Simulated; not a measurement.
Two isomers of C4H6F2: A = `FC1(F)CCC1`, B = `F[C@H]1C[C@@H](F)C1`.

Computed with an electronic-structure code on PBE0-D4/def2-TZVP structures; ΔE is electronic, products minus reactants. CBS: MP2 limit from def2 TZ/QZ plus the TZ coupled-cluster correction, frozen cores. Functionals use def2-TZVPP.

A:

Z-matrix (Å, degrees):
```
C
F 1 1.360
C 1 1.524 2 112.2
C 1 1.524 2 112.2 3 -100.9
F 1 1.352 2 106.5 3 129.5
C 3 1.547 1 87.6 2 -98.9
H 3 1.090 1 110.5 2 147.8
H 3 1.089 1 115.9 2 21.8
H 4 1.089 1 115.9 2 -21.8
H 4 1.090 1 110.5 2 -147.8
H 6 1.089 3 116.5 1 -134.9
H 6 1.090 3 112.2 1 98.4
```

B:

```xyz
12

F     1.0904   -1.1246   -1.6028
C     0.0652   -0.4797   -0.9543
C    -0.2254   -0.9442    0.4744
C    -0.3921    0.5319    0.8416
F     0.1638    0.9245    2.0350
C     0.3805    0.9195   -0.4210
H    -0.8083   -0.5107   -1.6098
H    -1.0474   -1.6356    0.6544
H     0.6935   -1.3263    0.9237
H    -1.4317    0.8681    0.8380
H     0.0668    1.7920   -0.9923
H     1.4449    0.9852   -0.1870
```

(1) Which is lower in electronic energy at CCSD(T)/CBS, and by how much? (Estimate.)

(2) Give E(B) − E(A) in kcal/mol with HF/def2-TZVPP, PBE-D4, CCSD/def2-TZVPP, CCSD(T)/def2-TZVPP, MP2/def2-TZVPP, r2SCAN-D4, PBE0-D4. (Estimate.)

Largest T1 diagnostic: 0.011.

Results:

(1) The calculation gave: A, by 7.9 kcal/mol.

(2) The program gave: HF/def2-TZVPP 7.9, PBE-D4 7.6, CCSD/def2-TZVPP 8.0, CCSD(T)/def2-TZVPP 8.2, MP2/def2-TZVPP 8.3, r2SCAN-D4 8.5, PBE0-D4 7.9. None reverses the order clearly.

Wall-clock times of runs on species here (12 atoms): PBE-D4/def2-TZVPP single point (2 runs), 2.5 to 4.6 s each; r2SCAN-D4/def2-TZVPP single point (2 runs), 4.5 to 9 s each; PBE0-D4/def2-TZVP relaxation (2 runs), 15 to 35 s each; CCSD(T)/def2-TZVPP single point (2 runs), 4.5 to 8.3 min each. They ran on 4 threads of Arm Neoverse N1 (where recorded). Some hosts were shared with other jobs. The program was a development build.
